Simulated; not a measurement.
We consider ZnGa2Te4 (I-4, No. 82; cell taken from a computed entry), described by r²SCAN+SOC (plane waves, PAW).

Settings: plane-wave cutoff 560 eV, 8×8×8 k mesh, Fermi–Dirac smearing 0.01 eV, PAW data made under PBE.

Cell (relaxed with PBEsol):

```cif
data_Ga4Te8Zn2
_chemical_formula_sum 'Zn2 Ga4 Te8'
_space_group_name_H-M_alt 'I-4'
_space_group_IT_number 82
_space_group_name_Hall 'I -4'
_cell_length_a 5.92790
_cell_length_b 5.92790
_cell_length_c 11.78369
_cell_angle_alpha 90.000
_cell_angle_beta 90.000
_cell_angle_gamma 90.000
loop_
_atom_site_label
_atom_site_type_symbol
_atom_site_symmetry_multiplicity
_atom_site_Wyckoff_symbol
_atom_site_fract_x
_atom_site_fract_y
_atom_site_fract_z
_atom_site_occupancy
Zn1 Zn 2 a 0.00000 0.00000 0.00000 1
Ga1 Ga 2 b 0.00000 0.00000 0.50000 1
Ga2 Ga 2 d 0.50000 0.00000 0.25000 1
Te1 Te 8 g 0.22923 0.26951 0.36517 1
```
(The calculation used a cell of 7 atoms; values per cell refer to that cell.)

Give the computed band gap and smallest direct gap on the k points sampled.


- band gap = 1.00 eV (indirect)
- smallest direct gap on the k points sampled = 1.30 eV

Note: cell and atoms aren't relaxed at this level (largest force component 0.12 eV/Å, pressure 1.2 GPa).

Computed values are for the static lattice.

Computing time: around 80 core-minutes (rough).
